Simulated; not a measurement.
C4H5F can be A, `CC1(F)C=C1`, or B, `FCC1=CC1`.

Isolated molecules relaxed with PBE0-D4/def2-TZVP; ΔE leaves out vibrations. CCSD(T)/CBS is the MP2 limit (def2-TZVPP, def2-QZVPP) plus CCSD(T) − MP2 in def2-TZVPP, frozen cores. DFT in def2-TZVPP. B3LYP here is the variant with VWN-RPA as its local correlation; programs differ in this. One conformer a species, not always the lowest.

Task: Which isomer does CCSD(T)/CBS put lower? Give the gap. (Estimate.)

Result: The calculation gave: A, by 39.5 kJ/mol.

Task: Give E(B) − E(A) in kJ/mol with MP2/def2-TZVPP, PBE-D4, LDA (SPW92), CCSD/def2-TZVPP, B3LYP-D4, B3LYP, CCSD(T)/def2-SVP. (Estimate.)

Result: Computed: MP2/def2-TZVPP 37.6, PBE-D4 36.4, LDA (SPW92) 41.8, CCSD/def2-TZVPP 35.5, B3LYP-D4 35.4, B3LYP 34.0, CCSD(T)/def2-SVP 37.1. None reverses the order clearly.

Task: Does the order hold for the free energy at 298.15 K (harmonic terms from PBE0-D4)? (Best estimate.)

Result: the program gave: Yes: G(B) − G(A) = +40.7 kJ/mol, for one conformer each.

Largest T1 diagnostic: 0.011.

In def2-TZVPP, CCSD(T) changes the Hartree–Fock value by +3.6 kJ/mol (the triples alone add +0.9 kJ/mol) and MP2 changes it by +4.8 kJ/mol. Leaving LDA and LC-ωPBE aside and taking each functional with its dispersion term where it has one, the values, not all of them listed here, spread over 6.1 kJ/mol, from BLYP-D4 to r2SCAN-D4. LDA lies +6.3 kJ/mol from PBE without D4.

Wall times of runs on species here (10 atoms): BLYP-D4/def2-TZVPP single point (2 runs), 2.2 to 2.9 s each; PBE0-D4/def2-TZVPP single point (2 runs), 2.8 to 4 s each; PBE0-D4/def2-TZVP relaxation (2 runs), 27 to 30 s each; PBE0-D4/def2-TZVP vibrational analysis (2 runs), 2.4 to 3.4 min each. They ran on 2 threads of Arm Neoverse V1 or Arm Neoverse V2. The hosts were shared, and the program was a development build.
